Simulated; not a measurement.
Ideal-gas functions of `[c]1ccc[nH]1` radical at 800 K and 1 bar, from a frequency run at PBE0-D4/def2-TZVP.

Molar mass 66.08 g/mol, point group Cs (symmetry number 1), electronic degeneracy 2, moments of inertia 48.718, 56.308, 105.026 u Å². Harmonic wavenumbers (cm⁻¹, unscaled): 379, 496, 628, 693, 759, 854, 855, 892, 1034, 1073, 1122, 1195, 1262, 1389, 1429, 1485, 1572, 3254, 3281, 3288, 3706.

Use S(trans) = R[1.5 ln M + 2.5 ln T − 1.1517]; rotational temperatures θ = 24.2544 K / I; S(rot) = R[ln(√π/σ · √(T³/θAθBθC)) + 1.5]; for each mode x = 1.438777 ν̃/T, S = R[x/(eˣ − 1) − ln(1 − e⁻ˣ)] and H = RT x/(eˣ − 1); 1 cm⁻¹ = 0.0119627 kJ/mol; R = 8.31446 J/(mol·K).

**Question.** By hand: the entropy, in J/(mol·K).

**Answer.** Translation 181.6. Rotation: θ = 0.4979, 0.4307, 0.2309 K, giving 113.1. Vibration, mode by mode: 11.66, 9.53, 7.73, 7.00, 6.34, 5.52, 5.51, 5.22, 4.26, 4.03, 3.76, 3.39, 3.08, 2.57, 2.43, 2.25, 1.99, 0.16, 0.16, 0.16, 0.08, in all 86.8. Electronic 5.8. Sum 387.3 J/(mol·K).

**Question.** By hand: H − E and G − E in kJ/mol, counted from the electronic energy.

**Answer.** Zero-point energy ½ × 30646 × 0.0119627 = 183.3; thermal vibration 43.0; translation, rotation and pV give 4 RT = 26.6. H − E = 252.9 kJ/mol, and G − E = 252.9 − 800 × 387.3/1000 = -56.9 kJ/mol.

Vibration gives 22 % of the entropy.

Wall times of runs on this molecule (9 atoms): PBE0-D4/def2-TZVP relaxation, 20 s; PBE0-D4/def2-TZVP vibrational analysis, 1.9 min. They ran on 4 threads of AMD EPYC 7B13. The hosts were shared with other jobs. The program was a development build.
